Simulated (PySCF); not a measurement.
Ranking problems on computed properties.

Species are written as SMILES; each is one conformer at its optimised geometry, gas phase, non-relativistic unless stated; the electronic structure was computed with PySCF and density fitting.

The conformers computed, where there is a choice (atom-mapped SMILES and torsion angles):
- `[O:1]=[N+:2]([O-:3])[c:4]1[cH:5][cH:6][cH:7][s:8]1`: O1–N2–C4–C5 -179°
- `[CH3:1][CH:2]([CH3:3])[c:4]1[cH:5][cH:6][n:7][cH:8][cH:9]1`: C1–C2–C4–C5 -62°
- `[CH:1]#[C:2][C@@H:3]([CH2:4][CH3:5])[C:6](=[O:7])[CH:8]=[CH2:9]`: C2–C3–C4–C5 -62°, C2–C3–C6–O7 -130°, C3–C6–C8–C9 177°
- `[CH3:1][CH2:2][c:3]1[cH:4][cH:5][cH:6][c:7]([OH:8])[cH:9]1`: C1–C2–C3–C4 -87°, H–O8–C7–C6 0°
- `[CH3:1][CH2:2][NH:3][c:4]1[cH:5][cH:6][cH:7][cH:8][cH:9]1`: C1–C2–N3–C4 -178°, C2–N3–C4–C5 -12°

The conformers of `BCBN1CCCC1` and `[H]/N=C\[C@H]1C=CC[SiH2]1` aren't listed.

Question: Rank by lowest singlet excitation, highest first (TDDFT CAM-B3LYP/def2-SVPD at PBE0-D3(BJ)/def2-SVP geometries).
A. `C#C[C@@H](CC)C(=O)C=C` (C8H10O)
B. `BF` (BFH2)
C. `CC(C)c1ccncc1` (C8H11N)
D. `C1C[SiH2][C@H](C=1)/C=N\[H]` (C5H9NSi)
E. `O=[N+]([O-])c1cccs1` (C4H3NO2S)
F. `BCBN1CCCC1` (C5H13B2N)

Answer: B (6.02 eV), D (5.44 eV), F (5.34 eV), C (5.14 eV), E (4.10 eV), A (3.87 eV).

By how much do the two ends of that ranking differ?

By 2.15 eV, between `BF` (BH2F) and `C#C[C@@H](CC)C(=O)C=C`.

Question: Rank by electronic spatial extent ⟨r²⟩ about the centre of nuclear charge, highest first (CAM-B3LYP/def2-SVPD at PBE0-D3(BJ)/def2-SVP geometries).
A. `O=[N+]([O-])c1cccs1`
B. `C#C[C@@H](CC)C(=O)C=C`
C. `C=C=CC#CC(F)(F)F`
D. `CCC1=CC=CC(O)=C1`
E. `CC(C)C1=CC=NC=C1`

Answer: C (1766 bohr²), B (1437 bohr²), D (1340 bohr²), E (1293 bohr²), A (994 bohr²).

Give the two extremes of that set in Å².

`O=[N+]([O-])c1cccs1`: 278 Å²; `C=C=CC#CC(F)(F)F`: 494 Å².

Question: Rank by HOMO energy, lowest first (CAM-B3LYP/def2-SVPD at PBE0-D3(BJ)/def2-SVP geometries).
A. `[H][Si]([H])(C#C)C#C` (C4H4Si)
B. `CC(C)C1=CC=NC=C1` (C8H11N)
C. `BCBN1CCCC1` (C5H13B2N)
D. `C=C=CC#CC(F)(F)F` (C6H3F3)
E. `CCNC1=CC=CC=C1` (C8H11N)
F. `c1sc(cc1)[N+](=O)[O-]` (C4H3NO2S)
G. `BF` (BFH2)
H. `CCc1cccc(O)c1` (C8H10O)

Answer: G (-10.88 eV), A (-9.55 eV), F (-9.18 eV), D (-8.95 eV), B (-8.74 eV), C (-8.47 eV), H (-7.67 eV), E (-6.84 eV).

Give the two extremes of that set in hartree.

`BF` (BH2F): -0.400 Eh; `CCNc1ccccc1`: -0.252 Eh.

Question: Rank by vertical ionisation energy, lowest first (ΔSCF CAM-B3LYP/def2-SVPD at PBE0-D3(BJ)/def2-SVP geometries).
A. `N1(CCCC1)BCB` (C5H13B2N)
B. `C=C=CC#CC(F)(F)F` (C6H3F3)
C. `[H]/N=C\[C@H]1C=CC[SiH2]1` (C5H9NSi)
D. `BF` (BFH2)
E. `CCNC1=CC=CC=C1` (C8H11N)

Answer: E (7.44 eV), A (9.02 eV), C (9.56 eV), B (9.70 eV), D (12.59 eV).

Question: Rank by static isotropic polarisability, lowest first (CAM-B3LYP/def2-SVPD at PBE0-D3(BJ)/def2-SVP geometries).
A. `[H]/N=C\[C@H]1C=CC[SiH2]1` (C5H9NSi)
B. `BF` (BFH2)
C. `C1CCN(BCB)C1` (C5H13B2N)
D. `C#C[SiH2]C#C` (C4H4Si)
E. `CCNc1ccccc1` (C8H11N)
F. `c1c(ccnc1)C(C)C` (C8H11N)
G. `O=[N+]([O-])c1cccs1` (C4H3NO2S)

Answer: B (17.0 au), D (69.6 au), G (80.8 au), A (88.9 au), C (94.5 au), F (98.7 au), E (105.4 au).

Give the two extremes of that set as polarisability volumes in Å³.

`BF` (BH2F): 2.52 Å³; `CCNc1ccccc1`: 15.62 Å³.

Question: Rank by dipole moment, highest first (CAM-B3LYP/def2-SVPD at PBE0-D3(BJ)/def2-SVP geometries).
A. `O=[N+]([O-])c1cccs1` (C4H3NO2S)
B. `BF` (BFH2)
C. `C#C[C@@H](CC)C(=O)C=C` (C8H10O)
D. `[H][Si]([H])(C#C)C#C` (C4H4Si)
E. `CCc1cccc(O)c1` (C8H10O)
F. `C=C=CC#CC(F)(F)F` (C6H3F3)

Answer: A (4.96 D), F (3.87 D), C (2.27 D), E (1.02 D), B (0.81 D), D (0.56 D).

Time and hardware: 10 timed runs behind this (TDDFT CAM-B3LYP/def2-SVPD; inputs of 4 to 21 atoms) took 7.3 s to 7.2 min of wall time each (median 3.1 min), on one thread of various Arm Neoverse and Intel Xeon processors (where recorded). Some hosts were shared, so the times are rough.
